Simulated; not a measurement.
A run for the program: U-wB97X-V/cc-pVTZ on NH3 (SMILES N), a point of a bond scan (R = 2.737 Å).

Input:
```yaml
crystal:
  periodic: [false, false, false]
  atoms:
    - {symbol: N, position_ang: [0.00036149, -0.00090697, 0.11164536]}
    - {symbol: H, position_ang: [-1.58165321, -1.98938094, -0.90427114]}
    - {symbol: H, position_ang: [-0.94266146, 2.37273809, -0.87090351]}
    - {symbol: H, position_ang: [2.51563886, -0.36158979, -0.90431391]}
basis:
  gaussian:
    orbitals: cc-pVTZ
hamiltonian:
  xc: {name: wB97X-V}
magnetization: {spin_polarized: true, initial_magnetization: 0}
```

The log:

```
WARN dft: RAYON_NUM_THREADS=1 ignored (pool sized by the plan → 1); use --threads N
Functional definition: wB97X-V
integrals: 0.01 GiB planned
355 factors; their error is unknown
integrals: 0.04 GiB planned
90 factors; integrals over basis functions are off by at most 3.6e-5 eV
mean field: 0.18 GiB planned
mean field evaluation 1: about -1505.7758 eV, gradient 4.9e1 eV
mean field evaluation 2: about -1460.5699 eV, gradient 6.5e1 eV
mean field evaluation 4: about -1503.1107 eV, gradient 5.8e1 eV
mean field evaluation 8: about -1518.9357 eV, gradient 1.5e-1 eV
mean field evaluation 16: about -1526.2800 eV, gradient 6.1e-3 eV
mean field evaluation 32: about -1524.4520 eV, gradient 1.0e1 eV
mean field -1526.27996271 eV, -56.0897540797 hartree, gradient 6.9e-6 eV, S^2 2.908336; 2 other end points of the search recorded, 0 dependent functions left out
reference -1526.27996525 eV, -56.0897541731 hartree; 5, 5 occupied and 67, 67 virtual orbitals, 355 factors
Total energy: -1526.27996525 eV, -56.0897541731 hartree
```

Self-consistency was reached. Its determinant has ⟨S²⟩ = 2.91, a mixture of spin states.

Cost: about 2.5 core-seconds (a rough figure).
